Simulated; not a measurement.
# SiH2S (SMILES [SiH]S) at 6 levels

We compute a comparison of 6 runs (B3LYP/STO-3G, CAM-B3LYP/STO-3G, UB3LYP/STO-3G, UPBE/STO-3G, MP2/STO-3G, UCCSD(T)/STO-3G) of SiH2S. 

The calculation is run with an electronic-structure code.

46 further runs of the same task are left out: 46 set aside as unsound or not needed.

## (1) The system as given

The species is SiH2S (4 atoms), meant as a singlet with charge 0. As SMILES, `[SiH]S`. The H3–Si1 distance was set to 2.288 Å, away from the relaxed value. At this shape a bond of the SMILES string is far longer than usual.

Bond lengths: Si1–S2 2.115 Å, S2–H4 1.346 Å. Angles: Si1–S2–H4 97.5°. A long bond or contact: Si1–H3 2.288 Å.

## (2) The energy at B3LYP/STO-3G (run 1)

The input, input.yaml:

```yaml
crystal:
  periodic: [false, false, false]
  atoms:
    - symbol: Si
      position_ang: [-0.902957, -1.016199, -0.249054]
    - symbol: S
      position_ang: [-0.449657, 1.017001, -0.616754]
    - symbol: H
      position_ang: [1.017500, -1.190800, 0.981400]
    - symbol: H
      position_ang: [-1.529857, 1.304201, -1.366354]
basis:
  gaussian: {orbitals: STO-3G}
magnetization: {spin_polarized: false, initial_magnetization: 0}
hamiltonian: {xc: {name: B3LYP}}
accuracy: high
```

Started as:

```
$ dft run input.yaml --threads 1 --pin off --max-ram 2610MiB --events-out events.jsonl --progress --plain --runs-dir runs
```

The log of the run:

```text
Warning: RAYON_NUM_THREADS=1 ignored (pool sized by the plan → 1); use --threads N
Functional definition: B3LYP
  name "B3LYP"
  parameter a0 = 0.2
  parameter ax = 0.72
  parameter ac = 0.81
  exchange = (1 - a0 - ax)*slater_x + ax*b88_x + a0*exact_x
  correlation = (1 - ac)*vwn_rpa_c + ac*lyp_c
342 factors; integrals over basis functions are off by at most 1.0e-8 eV
mean field evaluation 1: about -18526.5322 eV, gradient 2.2e1 eV
mean field evaluation 2: about -18513.1316 eV, gradient 5.4e1 eV
mean field evaluation 4: about -18530.0445 eV, gradient 1.7e0 eV
mean field evaluation 8: about -18530.0261 eV, gradient 1.3e-1 eV
mean field evaluation 16: about -18530.0263 eV, gradient 8.9e-7 eV
mean field -18530.02625974 eV, -680.9659049427 hartree, gradient 1.5e-8 eV, S^2 0.000000; 0 other end points of the search recorded, 0 dependent functions left out
reference -18530.02628689 eV, -680.9659059404 hartree; 16, 16 occupied and 4, 4 virtual orbitals, 342 factors
Total energy: -18530.02628689 eV, -680.9659059404 hartree
```

It took 0.99 s on 1 thread of AMD EPYC 7R43 (Zen 3), shared host.

## (3) A single-point energy at CAM-B3LYP/STO-3G (run 2)

The input, in.yaml:

```yaml
crystal:
  periodic: [false, false, false]
  atoms:
    - symbol: Si
      position_ang: [-0.902957, -1.016199, -0.249054]
    - symbol: S
      position_ang: [-0.449657, 1.017001, -0.616754]
    - symbol: H
      position_ang: [1.017500, -1.190800, 0.981400]
    - symbol: H
      position_ang: [-1.529857, 1.304201, -1.366354]
basis:
  gaussian:
    orbitals: STO-3G
accuracy: high
hamiltonian:
  xc: {name: CAM-B3LYP}
```

Started as:

```
$ dft run in.yaml --threads 1 --pin off --max-ram 2610MiB --events-out events.jsonl --progress --plain --runs-dir runs
```

The log of the run:

```text
Warning: RAYON_NUM_THREADS=1 ignored (pool sized by the plan → 1); use --threads N
Functional definition: CAM-B3LYP
  name "CAM-B3LYP"
  parameter alpha = 0.19
  parameter beta = 0.46
  parameter omega = 0.33/bohr
  parameter ac = 0.81
  exchange = (1 - alpha - beta)*b88_x + beta*b88_x_sr(omega) + alpha*exact_x + beta*exact_x_lr(omega)
  correlation = (1 - ac)*vwn5_c + ac*lyp_c
342 factors; integrals over basis functions are off by at most 1.0e-8 eV
141 factors; integrals over basis functions are off by at most 1.4e-9 eV
mean field evaluation 1: about -18524.9865 eV, gradient 2.2e1 eV
mean field evaluation 2: about -18521.3754 eV, gradient 3.7e1 eV
mean field evaluation 4: about -18528.5145 eV, gradient 7.1e-1 eV
mean field evaluation 8: about -18528.4852 eV, gradient 3.5e-3 eV
mean field evaluation 16: about -18528.4852 eV, gradient 6.9e-8 eV
mean field -18528.48519069 eV, -680.9092716997 hartree, gradient 6.7e-8 eV, S^2 0.000000; 0 other end points of the search recorded, 0 dependent functions left out
reference -18528.48520393 eV, -680.9092721860 hartree; 16, 16 occupied and 4, 4 virtual orbitals, 342 factors
Total energy: -18528.48520393 eV, -680.9092721860 hartree
```

Wall time 1.1 s (1 thread of AMD EPYC 7R43 (Zen 3), shared host); peak memory 0.11 GiB.

Run 3 isn't shown in full; the table further down has it.

## (4) The energy at UPBE/STO-3G (run 4)

The input, in.yaml:

```yaml
crystal:
  periodic: [false, false, false]
  atoms:
    - {symbol: Si, position_ang: [-0.902957, -1.016199, -0.249054]}
    - {symbol: S, position_ang: [-0.449657, 1.017001, -0.616754]}
    - {symbol: H, position_ang: [1.017500, -1.190800, 0.981400]}
    - {symbol: H, position_ang: [-1.529857, 1.304201, -1.366354]}
basis:
  gaussian:
    orbitals: STO-3G
magnetization:
  spin_polarized: true
hamiltonian:
  xc: {name: PBE}
accuracy: high
```

Started as:

```
$ dft run in.yaml --threads 1 --pin off --max-ram 2610MiB --events-out events.jsonl --progress --plain --runs-dir runs
```

The log of the run:

```text
Warning: RAYON_NUM_THREADS=1 ignored (pool sized by the plan → 1); use --threads N
Functional definition: PBE
  name "PBE"
  parameter kappa = 0.804
  parameter beta = 0.06672455060314922
  exchange = pbe_x(kappa = kappa, mu = beta*pi^2/3)
  correlation = pbe_c(beta = beta)
342 factors; integrals over basis functions are off by at most 1.0e-8 eV
mean field evaluation 1: about -18517.0809 eV, gradient 1.5e1 eV
mean field evaluation 2: about -18495.0691 eV, gradient 4.6e1 eV
mean field evaluation 4: about -18520.6681 eV, gradient 1.7e0 eV
mean field evaluation 8: about -18520.7008 eV, gradient 6.6e-2 eV
mean field evaluation 16: about -18520.6572 eV, gradient 1.5e-5 eV
mean field -18520.65724954 eV, -680.6216001682 hartree, gradient 6.8e-8 eV, S^2 0.000000; 1 other end points of the search recorded, 0 dependent functions left out
reference -18520.65725133 eV, -680.6216002339 hartree; 16, 16 occupied and 4, 4 virtual orbitals, 342 factors
Total energy: -18520.65725133 eV, -680.6216002339 hartree
```

It took 1.4 s on 1 thread of AMD EPYC 7R43 (Zen 3), shared host; peak memory 0.14 GiB.

Run 5 isn't shown in full; the table further down has it.

## (5) A single-point energy at UCCSD(T)/STO-3G (run 6)

The input, run.yaml:

```yaml
crystal:
  periodic: [false, false, false]
  atoms:
    - {symbol: Si, position_ang: [-0.902957, -1.016199, -0.249054]}
    - {symbol: S, position_ang: [-0.449657, 1.017001, -0.616754]}
    - {symbol: H, position_ang: [1.017500, -1.190800, 0.981400]}
    - {symbol: H, position_ang: [-1.529857, 1.304201, -1.366354]}
basis:
  gaussian:
    orbitals: STO-3G
correlation:
  method: ccsd_t
  frozen_orbitals: {H: 0, S: 5, Si: 5}
accuracy: high
magnetization:
  spin_polarized: true
scf:
  omitted_lower_state_checks: [cluster_reference, increment]
```

Started as:

```
$ dft run run.yaml --threads 1 --pin off --max-ram 2610MiB --events-out events.jsonl --progress --plain --runs-dir runs
```

The log of the run:

```text
Warning: RAYON_NUM_THREADS=1 ignored (pool sized by the plan → 1); use --threads N
Functional definition: HF
  name "HF"
  exchange = exact_x
  correlation = 0
these checks for a lower state are left out or cut short: cluster_reference, increment
342 factors; integrals over basis functions are off by at most 1.0e-8 eV
mean field evaluation 1: about -18494.1063 eV, gradient 1.4e1 eV
mean field evaluation 2: about -18494.1376 eV, gradient 1.4e1 eV
mean field evaluation 4: about -18497.0202 eV, gradient 7.0e-1 eV
mean field evaluation 8: about -18497.0266 eV, gradient 2.6e-2 eV
mean field evaluation 16: about -18497.8672 eV, gradient 2.4e-1 eV
mean field evaluation 32: about -18497.8573 eV, gradient 1.4e-4 eV
mean field -18497.85727180 eV, -679.7837164408 hartree, gradient 1.7e-8 eV, S^2 0.669861; 6 other end points of the search recorded, 0 dependent functions left out
10 core orbitals not correlated: weight in the atoms' cores, before any rotation towards them, 1.000 or more for the frozen orbitals, at most 0.000 for the correlated occupied ones
reference -18497.85727180 eV, -679.7837164408 hartree; 6, 6 occupied and 4, 4 virtual orbitals, 342 factors
second order -1.33586115 eV of doubles, -0.00000000 eV of singles
cycle   1  -1.66068969 eV  change   -3.2e-1 eV  update   8.8e-2
cycle   2  -1.90168837 eV  change   -2.4e-1 eV  update   5.1e-2
cycle   3  -2.04663803 eV  change   -1.4e-1 eV  update   4.2e-2
cycle   4  -2.28433014 eV  change   -2.4e-1 eV  update   3.6e-2
cycle   5  -2.57263768 eV  change   -2.9e-1 eV  update   2.4e-2
cycle   6  -2.54336331 eV  change    2.9e-2 eV  update   1.1e-2
cycle   7  -2.60752790 eV  change   -6.4e-2 eV  update   6.3e-3
cycle   8  -2.61970623 eV  change   -1.2e-2 eV  update   1.9e-3
cycle   9  -2.62139689 eV  change   -1.7e-3 eV  update   6.5e-4
cycle  10  -2.62144676 eV  change   -5.0e-5 eV  update   2.4e-4
cycle  11  -2.62150324 eV  change   -5.6e-5 eV  update   1.0e-4
cycle  12  -2.62144744 eV  change    5.6e-5 eV  update   3.6e-5
cycle  13  -2.62141224 eV  change    3.5e-5 eV  update   1.4e-5
cycle  14  -2.62140265 eV  change    9.6e-6 eV  update   4.9e-6
cycle  15  -2.62139959 eV  change    3.1e-6 eV  update   2.9e-6
cycle  16  -2.62140113 eV  change   -1.5e-6 eV  update   2.2e-6
cycle  17  -2.62140067 eV  change    4.6e-7 eV  update   1.5e-6
cycle  18  -2.62140001 eV  change    6.5e-7 eV  update   9.1e-7
cycle  19  -2.62139893 eV  change    1.1e-6 eV  update   4.6e-7
cycle  20  -2.62139846 eV  change    4.7e-7 eV  update   2.2e-7
cycle  21  -2.62139842 eV  change    4.4e-8 eV  update   1.1e-7
cycle  22  -2.62139840 eV  change    1.4e-8 eV  update   6.2e-8
cycle  23  -2.62139784 eV  change    5.6e-7 eV  update   2.6e-7
cycle  24  -2.62139745 eV  change    4.0e-7 eV  update   1.7e-7
cycle  25  -2.62139703 eV  change    4.2e-7 eV  update   1.3e-7
cycle  26  -2.62139614 eV  change    8.9e-7 eV  update   1.1e-7
cycle  27  -2.62139573 eV  change    4.1e-7 eV  update   4.7e-8
cycle  28  -2.62139559 eV  change    1.3e-7 eV  update   2.0e-8
cycle  29  -2.62139556 eV  change    3.7e-8 eV  update   9.6e-9
cycle  30  -2.62139555 eV  change    6.1e-9 eV  update   4.5e-9
cycle  31  -2.62139555 eV  change   -1.2e-9 eV  update   2.0e-9
cycle  32  -2.62139555 eV  change   2.1e-10 eV  update  9.5e-10
perturbative correction -0.08166797 eV, -0.0030012425 hartree
Total energy: -18500.56033532 eV, -679.8830521930 hartree
Checks for a lower state left out: cluster_reference, increment
```

Wall time 0.4 s (1 thread of AMD EPYC 7R43 (Zen 3), shared host).

## (6) Overview of the runs

```
run             level  frozen core orbitals  energy (Eh)  wall time
  1      B3LYP/STO-3G                     –  -680.965906     0.99 s
  2  CAM-B3LYP/STO-3G                     –  -680.909272      1.1 s
  3     UB3LYP/STO-3G                     –  -680.965906      1.8 s
  4       UPBE/STO-3G                     –  -680.621600      1.4 s
  5        MP2/STO-3G                    10  -679.837817     0.16 s
  6   UCCSD(T)/STO-3G                    10  -679.883052      0.4 s
```

## (7) What came out

| quantity | value |
| --- | --- |
| run 6: total energy | -679.88305 Eh |
| run 6: correlation energy (10 core orbitals frozen) | -99.3 mEh |
| run 6: (T) correction | -3.00 mEh |
| run 6: ⟨S²⟩ of the reference determinant | 0.670 |
| run 6: T1 diagnostic | 0.089 |

Totals of different functionals can't be ranked against each other. In run 5 the log says that unrestricted orbitals would lower the reference, so the values rest on an unstable closed-shell determinant (other closed-shell runs at this shape may share the fault). In runs 1, 2, 3, 4, 5, 6 the basis is minimal, so the values are rough. Spin contamination of the reference: run 6 ⟨S²⟩ = 0.67. Where it is this large, the reference is a mixture of spin states, and values that rest on it are in doubt. All runs together took 5.8 s, the longest 1.8 s.
